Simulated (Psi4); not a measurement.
**AlH (SMILES [AlH]) at CAM-B3LYP/def2-TZVP (sweep point 8)**

What is the vertical ionisation energy of AlH at CAM-B3LYP/def2-TZVP (sweep point 8)? The job is set up through a Python script.

The results are computed with Psi4 1.11.

4 further runs of the same task are left out: 4 set aside as unsound or not needed.

## Step 1: The system as given

AlH has 2 atoms, charge 0, and is taken as a singlet. SMILES: `[AlH]`. The coordinates come from a PBE0-D4/def2-TZVP relaxation.

Bond lengths: Al1–H2 1.665 Å.

## Step 2: The energy at CAM-B3LYP/def2-TZVP (sweep point 8)

run.py reads:

```python
import psi4

psi4.set_memory(1600000000)
psi4.set_num_threads(1)
psi4.set_output_file('run.log', False)

mol = psi4.geometry("""
0 1
Al     0.00000000     0.00000000    -0.04845258
H      0.00000000     0.00000000     3.09746899
units au
symmetry c1
""")

psi4.set_options({
    'basis': 'def2-TZVP',
    'puream': True,
    'scf_type': 'pk',
    'dft_radial_points': 250,
    'dft_spherical_points': 1202,
})

result, w = psi4.energy("cam-b3lyp", return_wfn=True)
print(f'cam-b3lyp energy: {result:.10f} Eh')
```

The run is started by

```console
$ python run.py
```

run.log:

```text
[...]
  Running in c1 symmetry.
[...]
  Nuclear repulsion =    4.132334424344851
[...]
  Multiplicity = 1
[...]
  Nalpha       = 7
  Nbeta        = 7
[...]
    Number of basis functions: 43
[...]
   @RKS iter   1:  -242.97000521172515   -4.56203e-01   4.82913e-03 ADIIS/DIIS
[...]
   @RKS iter   6:  -242.98277416431176   -5.08697e-08   4.69135e-07 DIIS
[...]
    Orbital Energies [Eh]
    ---------------------
    Doubly Occupied:
       1A    -56.108662     2A     -4.214595     3A     -2.768834
       4A     -2.768834     5A     -2.761038     6A     -0.429093
       7A     -0.257968
[...]
  @RKS Final Energy:  -242.98277416431176
   => Energetics <=
    Nuclear Repulsion Energy =              4.1323344243448510
    One-Electron Energy =                -345.6906931971687982
    Two-Electron Energy =                 112.9251805136936895
    DFT Exchange-Correlation Energy =     -14.3495959051814932
    Empirical Dispersion Energy =           0.0000000000000000
    VV10 Nonlocal Energy =                  0.0000000000000000
    Total Energy =                       -242.9827741643117633
[...]
 Multipole Moments:
 ------------------------------------------------------------------------------------
     Multipole            Electronic (a.u.)      Nuclear  (a.u.)        Total (a.u.)
 ------------------------------------------------------------------------------------
 L = 1.  Multiply by 2.5417464519 to convert [e a0] to [Debye]
 Dipole X            :          0.0000000            0.0000000            0.0000000
 Dipole Y            :          0.0000000            0.0000000            0.0000000
 Dipole Z            :         -1.6357408            1.5600499           -0.0756909
 Magnitude           :                                                    0.0756909
[...]
```

Standard output:

```text
cam-b3lyp energy: -242.9827741643 Eh
```

It took 11 s on 1 thread of Intel Xeon at 2.70GHz, shared host; peak memory 0.93 GiB.

## Step 3: The doublet cation, same level

calc.py reads:

```python
import psi4

psi4.set_memory('1600 MB')
psi4.set_num_threads(1)
psi4.set_output_file('alh.out', False)

molecule = psi4.geometry("""
1 2
Al     0.00000000     0.00000000    -0.04845258
H      0.00000000     0.00000000     3.09746899
units au
symmetry c1
""")

psi4.set_options({
    'reference': 'uks',
    'puream': True,
    'scf_type': 'pk',
    'dft_radial_points': 250,
    'dft_spherical_points': 1202,
    'maxiter': 100,
})

energy_value = psi4.energy('cam-b3lyp/def2-TZVP')
print('E =', round(energy_value, 9))
```

The run is started by

```console
$ python calc.py
```

alh.out:

```text
[...]
  Running in c1 symmetry.
[...]
  Nuclear repulsion =    4.132334424344851
[...]
  Multiplicity = 2
[...]
  Nalpha       = 7
  Nbeta        = 6
[...]
    Number of basis functions: 43
[...]
   @UKS iter   1:  -242.65613918912001   -1.42337e-01   4.16769e-03 DIIS/ADIIS
[...]
   @UKS iter   8:  -242.68022966478583   -8.16665e-08   5.90926e-07 DIIS
[...]
   @S^2 Observed:                7.626897607E-01
[...]
    Orbital Energies [Eh]
    ---------------------
    Alpha Occupied:
       1A    -56.439715     2A     -4.541084     3A     -3.094199
       4A     -3.094199     5A     -3.090198     6A     -0.729324
       7A     -0.565016
    Alpha Virtual:
       8A     -0.271942     9A     -0.271942    10A     -0.146596
      11A     -0.047782    12A     -0.038615    13A     -0.038615
      14A     -0.020152    15A     -0.020152    16A      0.005801
      17A      0.034827    18A      0.034827    19A      0.122835
      20A      0.217356    21A      0.499980    22A      0.499980
      23A      0.502124    24A      0.502124    25A      0.503956
[...]
  @UKS Final Energy:  -242.68022966478583
   => Energetics <=
    Nuclear Repulsion Energy =              4.1323344243448510
    One-Electron Energy =                -341.3238994164007067
    Two-Electron Energy =                 108.7209236952557916
    DFT Exchange-Correlation Energy =     -14.2095883679857220
    Empirical Dispersion Energy =           0.0000000000000000
    VV10 Nonlocal Energy =                  0.0000000000000000
    Total Energy =                       -242.6802296647857986
[...]
 Multipole Moments:
 ------------------------------------------------------------------------------------
     Multipole            Electronic (a.u.)      Nuclear  (a.u.)        Total (a.u.)
 ------------------------------------------------------------------------------------
 L = 1.  Multiply by 2.5417464519 to convert [e a0] to [Debye]
 Dipole X            :          0.0000000            0.0000000            0.0000000
 Dipole Y            :          0.0000000            0.0000000            0.0000000
 Dipole Z            :         -1.6863194            1.5600499           -0.1262695
 Magnitude           :                                                    0.1262695
[...]
```

The script printed:

```text
E = -242.680229665
```

It took 18 s on 1 thread of Intel Xeon at 2.70GHz, shared host; peak memory 0.92 GiB.

## Step 4: Outcome

At CAM-B3LYP/def2-TZVP (sweep point 8):

| quantity | value |
| --- | --- |
| singlet AlH: total energy | -242.98277 Eh |
| singlet AlH: dipole moment | 0.19 D |
| singlet AlH: HOMO energy | -7.02 eV |
| singlet AlH: LUMO energy | -0.79 eV |
| singlet AlH: HOMO–LUMO gap | 6.23 eV |
| doublet cation: total energy | -242.68023 Eh |
| doublet cation: HOMO energy (highest over α and β) | -15.37 eV |
| doublet cation: LUMO energy (lowest over α and β) | -9.50 eV |
| doublet cation: ⟨S²⟩ | 0.763 |
| vertical ionisation energy (to the doublet cation) | 8.233 eV |

In words: The vertical ionisation energy comes to 8.23 eV (190 kcal/mol). The negative HOMO energy of the first species, 7.02 eV, lies 1.21 eV below that difference.
